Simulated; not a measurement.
fcc Rh: surface energy of the (110) face by level of theory

No measured value is used here.

```tsv
level (code)	value (J/m²)
LDA	3.11
PBE	2.43
PBEsol	(withheld)
r²SCAN	2.66
HSE06	2.61
```

**Question.** Complete the blanks.

**Answer.** 
- PBEsol, value (J/m²): 2.89

Computed faces are unreconstructed. HSE06: exact exchange on metals is sensitive to the k mesh and can open a false gap. Values are at the level's own equilibrium cell; HSE06 at the r²SCAN cell. The HSE06 slab has 8 layers and the others 12, so small differences between HSE06 and the other levels may not come from the functional. The program's density-functional and Hartree–Fock values are scalar-relativistic unless marked +SOC, with PAW data made under PBE.
